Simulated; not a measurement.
Rock-salt SrSe was calculated with HSE06 (plane waves, PAW).

The run printed, among other lines:

```
WARN output.stress: scf.exx.energy_threshold = 1e-6 eV is looser than the 2e-8 eV advised for a stress under a hybrid functional (1e-8 eV for each atom of the …
Crystal: 2 atoms, lattice volume = 63.219 Å³
Basis set: ecut = 460 eV, 1411 PW (Γ), exchange–correlation on 64×64×64 points (8 copies of the dense FFT grid, shifted against one another)
Bands: 17, of which v1, the nominal top of the filled ones, is band 13 counted from 1 (12 counted from 0)
Symmetry: 48 space group operations
Space group: Fm-3m (ITA 225), of the structure as read, at distance tolerance 4.0e-5 Å
k-points: 29 of 512
SCF iter   1: F=—  HF=-9017.443617 eV  |F-HF|=—  |Δ(HF+E_count)|=         —  Δρ=8.85e-4  dr2=6.52e-4
SCF iter   2: F=-9017.443751 eV  HF=-9017.443795 eV  |F-HF|=4.35e-5  |Δ(HF+E_count)|=   1.78e-4  Δρ=4.23e-4  dr2=8.49e-5
Crystal: 2 atoms, lattice volume = 63.219 Å³
Initial density: handed on by an earlier stage of this run
  ...
Crystal: 2 atoms, lattice volume = 63.219 Å³
SCF iter   6: F=—  HF=-9021.786633 eV  |F-HF|=—  |Δ(HF+E_count)|=   2.19e-9  Δρ=5.94e-7  dr2=3.33e-10
SCF iter   7: F=-9021.786633 eV  HF=-9021.786633 eV  |F-HF|=0.00e0  |Δ(HF+E_count)|=  1.27e-10  Δρ=3.59e-8  dr2=4.35e-12
SCF 3 converged in 7 iterations: F = -9021.786633 eV  dr2 = 4.35e-12
Free energy (F): -9021.786633 eV
Internal energy: -9021.786633 eV  (E = F + TS)
E sigma→0 (E₀):  -9021.786633 eV
Fermi energy:    7.219073 eV
--- Forces (eV/Å), atoms counted from 1 ---
  atom   1  Sr    -0.00000000     0.00000000     0.00000000
  atom   2  Se    -0.00000000    -0.00000000    -0.00000000
--- Stress (GPa, compression-positive) ---
       -1.046933      -0.000000       0.000000
       -0.000000      -1.046933       0.000000
       -0.000000       0.000000      -1.046933
  P = ⅓ Tr σ = -1.0469 GPa (-10.469 kbar)
```

Write an input file that could have produced this run (the log leaves some choices open).

One answer among several that fit: 
Input:
```yaml
crystal:
  lattice:
    - [0.0, 3.1618430734, 3.1618430734]
    - [3.1618430734, 0.0, 3.1618430734]
    - [3.1618430734, 3.1618430734, 0.0]
  atoms:
    - { symbol: Sr, position: [0.0, 0.0, 0.0] }
    - { symbol: Se, position: [0.5, 0.5, 0.5] }
basis:
  ecutwfc: 460
  ecutrho_ratio: 4
  xc_grid: 2
kpoints:
  mp_grid: { grid: [8, 8, 8] }
hamiltonian:
  xc: hse06
  dispersion: none
  pseudopotentials: { kind: paw }
scf:
  occupations: { method: fermi_dirac, width: 0.01 }
  convergence: { dr2_threshold: 0.0000000002 }
output:
  forces: true
  stress: true
  eigenvalues: true
```

The cell is one volume of an energy–volume scan, off the minimum.

The PAW data were made under PBE.

Computing time: about 3.0 core-minutes (a rough figure).

The program is an electronic-structure code.
